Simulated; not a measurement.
Elastic constant C44 of CsCl-type TlCl at several levels of theory

No measured value is used here.

```csv
level (code),value (GPa),cell (Å³/atom)
LDA,14.6,25.21
PBE,5.3,29.66
PBEsol,?,26.78
PBE0,6.3,29.13
```

### Question
Fill in the missing entries.

### Answer

- PBEsol, value (GPa): 10.7

Density-functional levels without +SOC have no spin–orbit coupling. Each level is taken at its own relaxed cell. The program's density-functional and Hartree–Fock values are scalar-relativistic unless marked +SOC, with PAW data made under PBE.
